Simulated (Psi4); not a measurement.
**C2HCl2F (SMILES FC=C(Cl)Cl) at PBE/6-31G(d) (spherical functions)**

What is the energy change on altering one bond length of C2HCl2F at PBE/6-31G* (spherical functions)? 

Program for the calculation: Psi4 1.11.

### Step 1. The structure to begin with

C2HCl2F has 6 atoms, charge 0, and is taken as a singlet. As SMILES, `FC=C(Cl)Cl`. The coordinates come from a PBE0-D4/def2-TZVP relaxation.

Bond lengths: F1–C2 1.325 Å, C2–C3 1.326 Å, C3–Cl4 1.703 Å, C3–Cl5 1.711 Å, C2–H6 1.082 Å. Angles: F1–C2–C3 121.8°, C2–C3–Cl4 122.7°, C2–C3–Cl5 120.2°, Cl4–C3–Cl5 117.2°, F1–C2–H6 114.8°, C3–C2–H6 123.4°.

### Step 2. The energy at PBE/6-31G(d) (spherical functions)

calc.py

```python
import psi4

psi4.set_memory('2200 MB')
psi4.set_num_threads(1)
psi4.set_output_file('c2hcl2f.out', False)

geom = psi4.geometry("""
0 1
F
C 1 1.325206
C 2 1.326354 1 121.79508
Cl 3 1.703412 2 122.69012 1 0.00382
Cl 3 1.710818 2 120.15842 1 -179.99565
H 2 1.081868 1 114.77961 3 -179.99981
units angstrom
symmetry c1
no_reorient
no_com
""")

options = {'basis': '6-31G*', 'reference': 'rks', 'puream': True, 'e_convergence': 1e-09, 'd_convergence': 1e-08, 'scf_type': 'pk', 'dft_radial_points': 99, 'dft_spherical_points': 590}
psi4.set_options(options)

result, w = psi4.energy("PBE", return_wfn=True)
psi4.oeprop(w, "WIBERG_LOWDIN_INDICES", "LOWDIN_CHARGES", "QUADRUPOLE", title="PBE")
print(f'PBE energy: {result:.10f} Eh')
```

The run is started by

```bash
python calc.py
```

c2hcl2f.out:

```text
[...]
  Running in c1 symmetry.
[...]
  Nuclear repulsion =  265.257517914715777
[...]
  Multiplicity = 1
[...]
  Nalpha       = 28
  Nbeta        = 28
[...]
    Number of basis functions: 80
[...]
   @RKS iter   1: -1096.26222163526108    1.63806e-01   6.32562e-03 ADIIS/DIIS
[...]
   @RKS iter  12: -1096.40044621542506   -1.81899e-12   5.48129e-09 DIIS
[...]
    Orbital Energies [Eh]
    ---------------------
    Doubly Occupied:
       1A   -100.686415     2A   -100.685311     3A    -24.303135
       4A    -10.005249     5A     -9.992002     6A     -9.201747
       7A     -9.200441     8A     -7.027776     9A     -7.026460
      10A     -7.015285    11A     -7.015182    12A     -7.014124
      13A     -7.013789    14A     -1.146178    15A     -0.858674
      16A     -0.779834    17A     -0.686412    18A     -0.545072
      19A     -0.494535    20A     -0.471610    21A     -0.423366
      22A     -0.413234    23A     -0.361687    24A     -0.340445
      25A     -0.309486    26A     -0.298053    27A     -0.284267
      28A     -0.217203
[...]
  @RKS Final Energy: -1096.40044621542506
   => Energetics <=
    Nuclear Repulsion Energy =            265.2575179147157769
    One-Electron Energy =               -2040.6405248806829604
    Two-Electron Energy =                 756.6191545504766509
    DFT Exchange-Correlation Energy =     -77.6365937999346585
    Empirical Dispersion Energy =           0.0000000000000000
    VV10 Nonlocal Energy =                  0.0000000000000000
    Total Energy =                      -1096.4004462154250632
[...]
 Multipole Moments:
 ------------------------------------------------------------------------------------
     Multipole            Electronic (a.u.)      Nuclear  (a.u.)        Total (a.u.)
 ------------------------------------------------------------------------------------
 L = 1.  Multiply by 2.5417464519 to convert [e a0] to [Debye]
 Dipole X            :          0.0000016            0.0000028            0.0000043
 Dipole Y            :         -1.5838533            2.0353226            0.4514693
 Dipole Z            :         -0.4921392            0.5768738            0.0847346
 Magnitude           :                                                    0.4593522
 L = 2.  Multiply by 1.3450342976 to convert [e a0^2] to [Debye ang]
 Quadrupole XX       :        -30.8056948            0.0000013          -30.8056935
 Quadrupole XY       :          0.0093823           -0.0093929           -0.0000106
[...]
```

On the terminal:

```text
PBE energy: -1096.4004462154 Eh
```

Wall time 11 s (1 thread of Intel Xeon Platinum 8488C (Sapphire Rapids), shared host); peak memory 0.91 GiB.

### Step 3. The distorted shape: energy and forces at PBE/6-31G(d) (spherical functions)

job.json

```json
{
 "schema_name": "qcschema_input",
 "schema_version": 1,
 "molecule": {
  "schema_name": "qcschema_molecule",
  "schema_version": 2,
  "symbols": ["F", "C", "C", "Cl", "Cl", "H"],
  "geometry": [0.72935114, -5.24324733, 2.59663676, 0.66379654, -2.84361641, 1.88328405, -0.44105074, -2.12986685, -0.25029234, -1.86441135, -4.21075767, -2.25173907, -0.50948906, 3.48709272, -1.77037102, 1.57392643, -1.54185967, 3.1704521],
  "molecular_charge": 0,
  "molecular_multiplicity": 1,
  "fix_symmetry": "c1"
 },
 "driver": "gradient",
 "model": {
  "method": "pbe",
  "basis": "6-31G*"
 },
 "keywords": {
  "puream": true,
  "e_convergence": 1e-09,
  "d_convergence": 1e-08,
  "scf_type": "pk",
  "dft_radial_points": 99,
  "dft_spherical_points": 590
 }
}
```

The run is started by

```bash
psi4 --qcschema job.json -n 1 --memory 2200MB
```

stdout (excerpt; [...] marks lines left out):

```text
[...]
  Running in c1 symmetry.
[...]
  Nuclear repulsion =  222.840122985682854
[...]
  Multiplicity = 1
[...]
  Nalpha       = 28
  Nbeta        = 28
[...]
    Number of basis functions: 80
[...]
   @RKS iter   1: -1096.02937626959147   -6.25221e-02   7.51052e-03 DIIS/ADIIS
[...]
   @RKS iter  18: -1096.27446362714795   -1.36424e-12   6.12343e-09 DIIS
[...]
  @RKS Final Energy: -1096.27446362714795
   => Energetics <=
    Nuclear Repulsion Energy =            222.8401229856828536
    One-Electron Energy =               -1955.4134709136703805
    Two-Electron Energy =                 713.7289788266213009
    DFT Exchange-Correlation Energy =     -77.4300945257818114
    Empirical Dispersion Energy =           0.0000000000000000
    VV10 Nonlocal Energy =                  0.0000000000000000
    Total Energy =                      -1096.2744636271479521
[...]
 Multipole Moments:
 ------------------------------------------------------------------------------------
     Multipole            Electronic (a.u.)      Nuclear  (a.u.)        Total (a.u.)
 ------------------------------------------------------------------------------------
 L = 1.  Multiply by 2.5417464519 to convert [e a0] to [Debye]
 Dipole X            :         -0.9031823            1.0131073            0.1099250
 Dipole Y            :         -2.0190219            0.6151612           -1.4038607
 Dipole Z            :         -1.0961638            1.6404553            0.5442915
 Magnitude           :                                                    1.5096892
[...]
  -Total Gradient:
     Atom            X                  Y                   Z
    ------   -----------------  -----------------  -----------------
       1        0.000687016320     0.015299921127    -0.002593897395
       2       -0.008375013981    -0.029073996139    -0.007587454880
       3        0.016336150982     0.010556560204     0.026290641925
       4       -0.004366899873    -0.023270398998    -0.001934054496
       5       -0.000883593908     0.031835114302    -0.009493761012
       6       -0.003397362076    -0.005341270581    -0.004682424312
[...]
```

The result, in JSON:

```text
{
 "driver": "gradient",
 "model": {
  "method": "pbe",
  "basis": "6-31G*"
 },
 "success": true,
 "return_result": [0.000687016319624081, 0.015299921126929072, -0.002593897395471695, -0.008375013981233609, -0.029073996138578584, -0.007587454880232991, 0.016336150981994924, 0.010556560203815735, 0.026290641924503866, -0.004366899872999708, -0.02327039899795727, -0.001934054495578541, -0.0008835939076672899, 0.031835114301886416, -0.009493761012289388, -0.00339736207567648, -0.005341270581247282, -0.004682424311572314],
 "properties": {
  "calcinfo_nbasis": 80,
  "calcinfo_nmo": 80,
  "calcinfo_nalpha": 28,
  "calcinfo_nbeta": 28,
  "calcinfo_natom": 6,
  "nuclear_repulsion_energy": 222.84012298568285,
  "return_energy": -1096.274463627148,
  "return_gradient": [0.000687016319624081, 0.015299921126929072, -0.002593897395471695, -0.008375013981233609, -0.029073996138578584, -0.007587454880232991, 0.016336150981994924, 0.010556560203815735, 0.026290641924503866, -0.004366899872999708, -0.02327039899795727, -0.001934054495578541, -0.0008835939076672899, 0.031835114301886416, -0.009493761012289388, -0.00339736207567648, -0.005341270581247282, -0.004682424311572314],
  "scf_one_electron_energy": -1955.4134709136704,
  "scf_two_electron_energy": 713.7289788266213,
  "scf_xc_energy": -77.43009452578181,
  "scf_dipole_moment": [0.10992498237316406, -1.4038606629337216, 0.5442914563131254],
  "scf_total_energy": -1096.274463627148,
  "scf_total_gradient": [0.000687016319624081, 0.015299921126929072, -0.002593897395471695, -0.008375013981233609, -0.029073996138578584, -0.007587454880232991, 0.016336150981994924, 0.010556560203815735, 0.026290641924503866, -0.004366899872999708, -0.02327039899795727, -0.001934054495578541, -0.0008835939076672899, 0.031835114301886416, -0.009493761012289388, -0.00339736207567648, -0.005341270581247282, -0.004682424311572314],
  "scf_iterations": 18
 }
}
```

Wall time 17 s (1 thread of Intel Xeon Platinum 8488C (Sapphire Rapids), shared host); peak memory 0.86 GiB.

### Step 4. Summary of results

Level: PBE/6-31G* (spherical functions).

| quantity | value |
| --- | --- |
| first shape: total energy | -1096.40045 Eh |
| first shape: dipole moment | 1.17 D |
| first shape: HOMO energy | -5.91 eV |
| first shape: LUMO energy | -0.97 eV |
| first shape: HOMO–LUMO gap | 4.94 eV |
| distorted shape: total energy | -1096.27446 Eh |
| distorted shape: dipole moment | 3.84 D |
| distorted shape: HOMO energy | -6.66 eV |
| distorted shape: LUMO energy | -6.35 eV |
| distorted shape: HOMO–LUMO gap | 0.31 eV |
| distorted shape: largest force on an atom | 1.709 eV/Å |
| energy change with the C3–Cl5 bond stretched from 1.711 to 3.080 Å | 3.428 eV |

One bond (distorted shape) is far stretched, which a spin-restricted single reference describes badly; a broken-symmetry solution may lie lower. With the C3–Cl5 bond stretched from 1.711 to 3.080 Å the energy rises by 3.43 eV (79 kcal/mol). The first shape isn't relaxed at this level, so the change isn't measured from a minimum. A restricted reference can't describe the breaking bond well at this length.
